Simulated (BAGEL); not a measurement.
**C4H10S (2-methyl-2-propanethiol): a chain of runs**

We compute a single-point energy (HF/6-31G*), then a single-point energy (NEVPT2(2,2)/6-31G*), then a single-point energy (CASPT2(2,2)/6-31G*) of C4H10S (2-methyl-2-propanethiol). 

The results are computed with BAGEL 1.2.2.

### 1 The structure to begin with

C4H10S has 15 atoms, charge 0, and is taken as a singlet. SMILES: `CC(C)(C)S`. The coordinates come from a PBE0-D4/def2-TZVP relaxation. This is one conformer, not always the lowest.

Bond lengths: C1–C2 1.521 Å, C2–C3 1.524 Å, C2–C4 1.521 Å, C2–S5 1.836 Å, C1–H6 1.091 Å, C1–H7 1.093 Å, C1–H8 1.095 Å, C3–H9 1.092 Å, C3–H10 1.092 Å, C3–H11 1.093 Å, C4–H12 1.095 Å, C4–H13 1.091 Å, C4–H14 1.093 Å, S5–H15 1.343 Å. Some angles: C1–C2–C3 110.4°, C1–C2–C4 110.7°, C1–C2–S5 110.1°, C3–C2–C4 110.4°, C3–C2–S5 105.1°, C4–C2–S5 110.1°, C2–C1–H6 111.0°, C2–C1–H7 111.2°, C2–C1–H8 110.0°, C2–C3–H9 111.2°.

### 2 A single-point energy at HF/6-31G(d) (density fitting with svp-jkfit, spherical functions) (run 1)

File job.json:

```json
{ "bagel" : [

{
  "title" : "molecule",
  "basis" : "6-31gs.json",
  "df_basis" : "svp-jkfit",
  "geometry" : [
    { "atom" : "C", "xyz" : [ -2.44636385,  0.51355575,  1.05531189 ] },
    { "atom" : "C", "xyz" : [  0.22213731,  0.34089148, -0.00079935 ] },
    { "atom" : "C", "xyz" : [  2.01289847, -0.74547428,  1.97494710 ] },
    { "atom" : "C", "xyz" : [  0.26979620, -1.26545510, -2.38473988 ] },
    { "atom" : "S", "xyz" : [  1.44352399,  3.51712425, -0.67907875 ] },
    { "atom" : "H", "xyz" : [ -2.49617703,  1.68134980,  2.75389221 ] },
    { "atom" : "H", "xyz" : [ -3.74347186,  1.33263864, -0.32641806 ] },
    { "atom" : "H", "xyz" : [ -3.14112166, -1.37575463,  1.53619049 ] },
    { "atom" : "H", "xyz" : [  2.02191247,  0.40446186,  3.68890980 ] },
    { "atom" : "H", "xyz" : [  3.94361276, -0.85651459,  1.25373313 ] },
    { "atom" : "H", "xyz" : [  1.40504917, -2.65371972,  2.48345351 ] },
    { "atom" : "H", "xyz" : [ -0.38015620, -3.18371609, -1.95907907 ] },
    { "atom" : "H", "xyz" : [  2.17554720, -1.37772373, -3.16377948 ] },
    { "atom" : "H", "xyz" : [ -0.97307667, -0.48308959, -3.83587947 ] },
    { "atom" : "H", "xyz" : [ -0.31411028,  4.15125964, -2.39693429 ] }
  ]
},
{
  "title" : "hf",
  "charge" : 0
},
{
  "title" : "print",
  "file" : "orbitals.molden",
  "orbitals" : true
}

]}
```

The basis set 6-31G* is read from a file made from the Basis Set Exchange's data (not shown).

Run with:

```
$ BAGEL_NUM_THREADS=1 BAGEL job.json > job.out
```

Log:

```text
* using 1 threads per process

  ===============================================================
  ===============================================================

  *** Geometry ***

  { "atom" : "C", "xyz" : [     -2.446364,      0.513556,      1.055312 ] },
  { "atom" : "C", "xyz" : [      0.222137,      0.340891,     -0.000799 ] },
  { "atom" : "C", "xyz" : [      2.012898,     -0.745474,      1.974947 ] },
  { "atom" : "C", "xyz" : [      0.269796,     -1.265455,     -2.384740 ] },
  { "atom" : "S", "xyz" : [      1.443524,      3.517124,     -0.679079 ] },
  { "atom" : "H", "xyz" : [     -2.496177,      1.681350,      2.753892 ] },
  { "atom" : "H", "xyz" : [     -3.743472,      1.332639,     -0.326418 ] },
  { "atom" : "H", "xyz" : [     -3.141122,     -1.375755,      1.536190 ] },
  { "atom" : "H", "xyz" : [      2.021912,      0.404462,      3.688910 ] },
  { "atom" : "H", "xyz" : [      3.943613,     -0.856515,      1.253733 ] },
  { "atom" : "H", "xyz" : [      1.405049,     -2.653720,      2.483454 ] },
  { "atom" : "H", "xyz" : [     -0.380156,     -3.183716,     -1.959079 ] },
  { "atom" : "H", "xyz" : [      2.175547,     -1.377724,     -3.163779 ] },
  { "atom" : "H", "xyz" : [     -0.973077,     -0.483090,     -3.835879 ] },
  { "atom" : "H", "xyz" : [     -0.314110,      4.151260,     -2.396934 ] },

  Number of auxiliary basis functions:      608

  Since a DF basis is specified, we compute 2- and 3-index integrals:
    o Being stored without compression. Storage requirement is 0.043 GB

  Number of basis functions:       94
  Number of electrons      :       50

    * METHOD: MOLECULE                             0.48

  *** RHF ***

  === Nuclear Repulsion ===
   245.9409976908

      * DIIS with orbital gradients will be used.

  === RHF iteration (6-31gs.json) ===
      0       -554.66383905          0.01313838           0.12
      1       -554.78759405          0.00422098           0.12
      2       -554.80116454          0.00157887           0.12
      3       -554.80297011          0.00030531           0.12
      4       -554.80304065          0.00006413           0.12
      5       -554.80304505          0.00001202           0.12
      6       -554.80304528          0.00000433           0.12
      7       -554.80304531          0.00000134           0.12
      8       -554.80304531          0.00000032           0.13
      9       -554.80304532          0.00000014           0.12
     10       -554.80304532          0.00000004           0.11
     11       -554.80304532          0.00000001           0.12
     12       -554.80304532          0.00000000           0.12
    * SCF iteration converged.

    * Permanent dipole moment:
           (    0.458243,     0.574680,     0.064919) a.u.

    * METHOD: HF                                   1.85

    * METHOD: PRINT                                0.02

  ===============================================================
```

It took 2.5 s on 1 thread of Arm Neoverse V1, shared host; peak memory 0.17 GiB.

### 3 The energy at NEVPT2(2,2)/6-31G(d) (density fitting with svp-jkfit, spherical functions) (run 2)

File input.json:

```json
{ "bagel" : [

{
  "title" : "molecule",
  "basis" : "6-31gs.json",
  "df_basis" : "svp-jkfit",
  "angstrom" : false,
  "geometry" : [
    { "atom" : "C", "xyz" : [    -2.44636385,     0.51355575,     1.05531189 ] },
    { "atom" : "C", "xyz" : [     0.22213731,     0.34089148,    -0.00079935 ] },
    { "atom" : "C", "xyz" : [     2.01289847,    -0.74547428,     1.97494710 ] },
    { "atom" : "C", "xyz" : [     0.26979620,    -1.26545510,    -2.38473988 ] },
    { "atom" : "S", "xyz" : [     1.44352399,     3.51712425,    -0.67907875 ] },
    { "atom" : "H", "xyz" : [    -2.49617703,     1.68134980,     2.75389221 ] },
    { "atom" : "H", "xyz" : [    -3.74347186,     1.33263864,    -0.32641806 ] },
    { "atom" : "H", "xyz" : [    -3.14112166,    -1.37575463,     1.53619049 ] },
    { "atom" : "H", "xyz" : [     2.02191247,     0.40446186,     3.68890980 ] },
    { "atom" : "H", "xyz" : [     3.94361276,    -0.85651459,     1.25373313 ] },
    { "atom" : "H", "xyz" : [     1.40504917,    -2.65371972,     2.48345351 ] },
    { "atom" : "H", "xyz" : [    -0.38015620,    -3.18371609,    -1.95907907 ] },
    { "atom" : "H", "xyz" : [     2.17554720,    -1.37772373,    -3.16377948 ] },
    { "atom" : "H", "xyz" : [    -0.97307667,    -0.48308959,    -3.83587947 ] },
    { "atom" : "H", "xyz" : [    -0.31411028,     4.15125964,    -2.39693429 ] }
  ]
},

{
  "title" : "hf"
},

{
  "title" : "casscf",
  "nstate" : 1,
  "nact" : 2,
  "nclosed" : 24,
  "nspin" : 0,
  "active" : [10, 39],
  "maxiter" : 200,
  "natocc" : true
},

{
  "title" : "nevpt2",
  "nstate" : 1,
  "nact" : 2,
  "nclosed" : 24,
  "nspin" : 0,
  "active" : [10, 39],
  "maxiter" : 200,
  "natocc" : true,
  "ncore" : 9
},

{
  "title" : "print",
  "file" : "orbitals.molden",
  "orbitals" : true
}

]}
```

The basis set 6-31G* is read from a file made from the Basis Set Exchange's data (not shown).

Run with:

```
$ BAGEL_NUM_THREADS=1 BAGEL input.json > input.out
```

Log:

```text
* using 1 threads per process

  ===============================================================
  ===============================================================

  *** Geometry ***

  { "atom" : "C", "xyz" : [     -2.446364,      0.513556,      1.055312 ] },
  { "atom" : "C", "xyz" : [      0.222137,      0.340891,     -0.000799 ] },
  { "atom" : "C", "xyz" : [      2.012898,     -0.745474,      1.974947 ] },
  { "atom" : "C", "xyz" : [      0.269796,     -1.265455,     -2.384740 ] },
  { "atom" : "S", "xyz" : [      1.443524,      3.517124,     -0.679079 ] },
  { "atom" : "H", "xyz" : [     -2.496177,      1.681350,      2.753892 ] },
  { "atom" : "H", "xyz" : [     -3.743472,      1.332639,     -0.326418 ] },
  { "atom" : "H", "xyz" : [     -3.141122,     -1.375755,      1.536190 ] },
  { "atom" : "H", "xyz" : [      2.021912,      0.404462,      3.688910 ] },
  { "atom" : "H", "xyz" : [      3.943613,     -0.856515,      1.253733 ] },
  { "atom" : "H", "xyz" : [      1.405049,     -2.653720,      2.483454 ] },
  { "atom" : "H", "xyz" : [     -0.380156,     -3.183716,     -1.959079 ] },
  { "atom" : "H", "xyz" : [      2.175547,     -1.377724,     -3.163779 ] },
  { "atom" : "H", "xyz" : [     -0.973077,     -0.483090,     -3.835879 ] },
  { "atom" : "H", "xyz" : [     -0.314110,      4.151260,     -2.396934 ] },

  Number of auxiliary basis functions:      608

  Since a DF basis is specified, we compute 2- and 3-index integrals:
    o Being stored without compression. Storage requirement is 0.043 GB

  Number of basis functions:       94
  Number of electrons      :       50

    * METHOD: MOLECULE                             0.48

  *** RHF ***

  === Nuclear Repulsion ===
   245.9409976908

      * DIIS with orbital gradients will be used.

  === RHF iteration (6-31gs.json) ===
      0       -554.66383905          0.01313838           0.12
      1       -554.78759405          0.00422098           0.11
      2       -554.80116454          0.00157887           0.11
      3       -554.80297011          0.00030531           0.11
      4       -554.80304065          0.00006413           0.12
      5       -554.80304505          0.00001202           0.12
      6       -554.80304528          0.00000433           0.12
      7       -554.80304531          0.00000134           0.12
      8       -554.80304531          0.00000032           0.13
      9       -554.80304532          0.00000014           0.12
     10       -554.80304532          0.00000004           0.12
     11       -554.80304532          0.00000001           0.12
     12       -554.80304532          0.00000000           0.12
    * SCF iteration converged.

    * Permanent dipole moment:
           (    0.458243,     0.574680,     0.064919) a.u.

    * METHOD: HF                                   1.82

  ---------------------------
      CASSCF calculation
  ---------------------------

    ==== Active orbitals : =====
         Orbital 10
         Orbital 39
    ============================

    * nstate   :      1
    * nclosed  :     24
    * nact     :      2
    * nvirt    :     68
  === CASSCF iteration (6-31gs.json) ===

    * Using the second-order algorithm

      0  0      -554.80311685     1.18e-05      0.04

      1  0      -554.80413023     1.12e-04      0.43

      2  0      -554.80480839     6.39e-05      0.70

      3  0      -554.80580337     6.49e-05      0.64

      4  0      -554.80633867     9.13e-05      0.86

      5  0      -554.80651914     1.21e-05      0.85

      6  0      -554.80652213     2.29e-06      0.92

      7  0      -554.80652219     3.77e-07      0.90

      8  0      -554.80652219     6.79e-08      0.91

      9  0      -554.80652219     1.55e-08      0.78

     10  0      -554.80652219     4.17e-09      0.67

    * Second-order optimization converged. *

     guess   0:   closed 1.                   open ..

  === FCI iteration ===

      0  0      -554.80303653     4.62e-02      0.00
      1  0      -554.80652219     2.53e-07      0.00
      2  0 *    -554.80652219     2.24e-16      0.00

     * ci vector, state   0, <S^2> = 0.0000
       2.     0.9992888144

    * METHOD: CASSCF                               7.97

    * freezing 9 orbitals

  === DF-NEVPT2 calculation ===

    * 3-index integral transformation done
    * assembly done

      NEVPT2 correlation energy:   -0.6334939251      0.32

          (+0)     -0.5283593260
          (+0)'    -0.0126262262
          (+1)     -0.0184059606
          (+1)'    -0.0000000000
          (+2)     -0.0014486447
          (-1)     -0.0587483816
          (-1)'     0.0000000000
          (-2)     -0.0139053860

      NEVPT2 total energy:       -555.4400161126

    * METHOD: NEVPT2                               0.55

    * METHOD: PRINT                                0.02

  ===============================================================
```

Wall time 11 s (1 thread of Arm Neoverse V1, shared host); peak memory 0.17 GiB.

### 4 A single-point energy at CASPT2(2,2)/6-31G(d) (density fitting with svp-jkfit, spherical functions) (run 3)

File caspt2.json:

```json
{ "bagel" : [

{
  "title" : "molecule",
  "basis" : "6-31gs.json",
  "df_basis" : "svp-jkfit",
  "geometry" : [
    { "atom" : "C", "xyz" : [ -2.44636385,  0.51355575,  1.05531189 ] },
    { "atom" : "C", "xyz" : [  0.22213731,  0.34089148, -0.00079935 ] },
    { "atom" : "C", "xyz" : [  2.01289847, -0.74547428,  1.97494710 ] },
    { "atom" : "C", "xyz" : [  0.26979620, -1.26545510, -2.38473988 ] },
    { "atom" : "S", "xyz" : [  1.44352399,  3.51712425, -0.67907875 ] },
    { "atom" : "H", "xyz" : [ -2.49617703,  1.68134980,  2.75389221 ] },
    { "atom" : "H", "xyz" : [ -3.74347186,  1.33263864, -0.32641806 ] },
    { "atom" : "H", "xyz" : [ -3.14112166, -1.37575463,  1.53619049 ] },
    { "atom" : "H", "xyz" : [  2.02191247,  0.40446186,  3.68890980 ] },
    { "atom" : "H", "xyz" : [  3.94361276, -0.85651459,  1.25373313 ] },
    { "atom" : "H", "xyz" : [  1.40504917, -2.65371972,  2.48345351 ] },
    { "atom" : "H", "xyz" : [ -0.38015620, -3.18371609, -1.95907907 ] },
    { "atom" : "H", "xyz" : [  2.17554720, -1.37772373, -3.16377948 ] },
    { "atom" : "H", "xyz" : [ -0.97307667, -0.48308959, -3.83587947 ] },
    { "atom" : "H", "xyz" : [ -0.31411028,  4.15125964, -2.39693429 ] }
  ]
},
{
  "title" : "hf"
},
{
  "title" : "casscf",
  "nstate" : 1,
  "nact" : 2,
  "nclosed" : 24,
  "nspin" : 0,
  "active" : [10, 39],
  "maxiter" : 200,
  "natocc" : "true"
},
{
  "title" : "print",
  "file" : "orbitals.molden",
  "orbitals" : "true"
},
{
  "title" : "smith",
  "method" : "caspt2",
  "ms" : "true",
  "xms" : "true",
  "sssr" : "true",
  "shift" : 0.2,
  "shift_imag" : "true",
  "ncore" : 9
}

]}
```

The basis set 6-31G* is read from a file made from the Basis Set Exchange's data (not shown).

Run with:

```
$ BAGEL_NUM_THREADS=1 BAGEL caspt2.json > caspt2.out
```

Log:

```text
* using 1 threads per process

  ===============================================================
  ===============================================================

  *** Geometry ***

  { "atom" : "C", "xyz" : [     -2.446364,      0.513556,      1.055312 ] },
  { "atom" : "C", "xyz" : [      0.222137,      0.340891,     -0.000799 ] },
  { "atom" : "C", "xyz" : [      2.012898,     -0.745474,      1.974947 ] },
  { "atom" : "C", "xyz" : [      0.269796,     -1.265455,     -2.384740 ] },
  { "atom" : "S", "xyz" : [      1.443524,      3.517124,     -0.679079 ] },
  { "atom" : "H", "xyz" : [     -2.496177,      1.681350,      2.753892 ] },
  { "atom" : "H", "xyz" : [     -3.743472,      1.332639,     -0.326418 ] },
  { "atom" : "H", "xyz" : [     -3.141122,     -1.375755,      1.536190 ] },
  { "atom" : "H", "xyz" : [      2.021912,      0.404462,      3.688910 ] },
  { "atom" : "H", "xyz" : [      3.943613,     -0.856515,      1.253733 ] },
  { "atom" : "H", "xyz" : [      1.405049,     -2.653720,      2.483454 ] },
  { "atom" : "H", "xyz" : [     -0.380156,     -3.183716,     -1.959079 ] },
  { "atom" : "H", "xyz" : [      2.175547,     -1.377724,     -3.163779 ] },
  { "atom" : "H", "xyz" : [     -0.973077,     -0.483090,     -3.835879 ] },
  { "atom" : "H", "xyz" : [     -0.314110,      4.151260,     -2.396934 ] },

  Number of auxiliary basis functions:      608

  Since a DF basis is specified, we compute 2- and 3-index integrals:
    o Being stored without compression. Storage requirement is 0.043 GB

  Number of basis functions:       94
  Number of electrons      :       50

    * METHOD: MOLECULE                             0.47

  *** RHF ***

  === Nuclear Repulsion ===
   245.9409976908

      * DIIS with orbital gradients will be used.

  === RHF iteration (6-31gs.json) ===
      0       -554.66383905          0.01313838           0.12
      1       -554.78759405          0.00422098           0.11
      2       -554.80116454          0.00157887           0.12
      3       -554.80297011          0.00030531           0.11
      4       -554.80304065          0.00006413           0.11
      5       -554.80304505          0.00001202           0.12
      6       -554.80304528          0.00000433           0.13
      7       -554.80304531          0.00000134           0.12
      8       -554.80304531          0.00000032           0.11
      9       -554.80304532          0.00000014           0.11
     10       -554.80304532          0.00000004           0.11
     11       -554.80304532          0.00000001           0.11
     12       -554.80304532          0.00000000           0.11
    * SCF iteration converged.

    * Permanent dipole moment:
           (    0.458243,     0.574680,     0.064919) a.u.

    * METHOD: HF                                   1.79

  ---------------------------
      CASSCF calculation
  ---------------------------

    ==== Active orbitals : =====
         Orbital 10
         Orbital 39
    ============================

    * nstate   :      1
    * nclosed  :     24
    * nact     :      2
    * nvirt    :     68
  === CASSCF iteration (6-31gs.json) ===

    * Using the second-order algorithm

      0  0      -554.80311685     1.18e-05      0.04

      1  0      -554.80413023     1.12e-04      0.40

      2  0      -554.80480839     6.39e-05      0.68

      3  0      -554.80580337     6.49e-05      0.62

      4  0      -554.80633867     9.13e-05      0.85

      5  0      -554.80651914     1.21e-05      0.91

      6  0      -554.80652213     2.29e-06      0.86

      7  0      -554.80652219     3.77e-07      0.96

      8  0      -554.80652219     6.79e-08      0.97

      9  0      -554.80652219     1.55e-08      0.77

     10  0      -554.80652219     4.17e-09      0.69

    * Second-order optimization converged. *

     guess   0:   closed 1.                   open ..

  === FCI iteration ===

      0  0      -554.80303653     4.62e-02      0.00
      1  0      -554.80652219     2.53e-07      0.00
      2  0 *    -554.80652219     2.24e-16      0.00

     * ci vector, state   0, <S^2> = 0.0000
       2.     0.9992888144

    * METHOD: CASSCF                               8.02

    * METHOD: PRINT                                0.02

  === SMITH program ===

    * freezing 9 orbitals

    * Approximate memory requirement for SMITH calulation per MPI process:
      o Storage requirement for T-amplitude, lambda, and residual is 0.04 GB
      o Storage requirement for MO integrals is 0.01 GB
    * Calculating and saving rdm4f

    * Zeroth order energy : state  0       -1.3491295003

    * CASPT2 iteration is performed using orthogonal basis

      -------------------------------------------  CASPT2 iteration  ---------------------------------------------------
       #      aibj      arbs      arbi      airj      risj      airs      arst      rist         Etot      error   time
      ------------------------------------------------------------------------------------------------------------------

       0  -0.52828  -0.01669  -0.05941  -0.02046  -0.00177  -0.01099  -0.00000  -0.00000   -0.6376056  0.0023792   0.16
       1  -0.52950  -0.01693  -0.05989  -0.02150  -0.00202  -0.01152  -0.00000  -0.00000   -0.6413592  0.0005378   0.13
       2  -0.52959  -0.01693  -0.05988  -0.02161  -0.00203  -0.01155  -0.00000  -0.00000   -0.6415893  0.0001487   0.14
       3  -0.52961  -0.01693  -0.05989  -0.02157  -0.00206  -0.01155  -0.00000  -0.00000   -0.6416007  0.0000372   0.14
       4  -0.52961  -0.01693  -0.05989  -0.02157  -0.00206  -0.01155  -0.00000  -0.00000   -0.6416018  0.0000095   0.15
       5  -0.52961  -0.01693  -0.05989  -0.02157  -0.00206  -0.01155   0.00000  -0.00000   -0.6416018  0.0000023   0.15
       6  -0.52961  -0.01693  -0.05989  -0.02157  -0.00206  -0.01155  -0.00000  -0.00000   -0.6416018  0.0000007   0.15

      ------------------------------------------------------------------------------------------------------------------

    * CASPT2 energy : state  0     -555.4516506535
        w/o shift correction       -555.4481240114
        reference weight              0.8149260624

    * METHOD: SMITH                                1.47

  ===============================================================
```

Run time: 12 s. Hardware: 1 thread of Arm Neoverse V1, shared host; peak memory 0.34 GiB.

### 5 What came out

| quantity | value |
| --- | --- |
| run 1, HF/6-31G*: total energy | -554.80305 Eh |
| run 1, HF/6-31G*: dipole moment | 1.88 D |
| run 1, HF/6-31G*: HOMO energy | -9.54 eV |
| run 1, HF/6-31G*: LUMO energy | 4.70 eV |
| run 1, HF/6-31G*: HOMO–LUMO gap | 14.24 eV |
| run 2, NEVPT2(2,2)/6-31G*: total energy | -555.44002 Eh |
| run 3, CASPT2(2,2)/6-31G*: total energy | -555.45165 Eh |
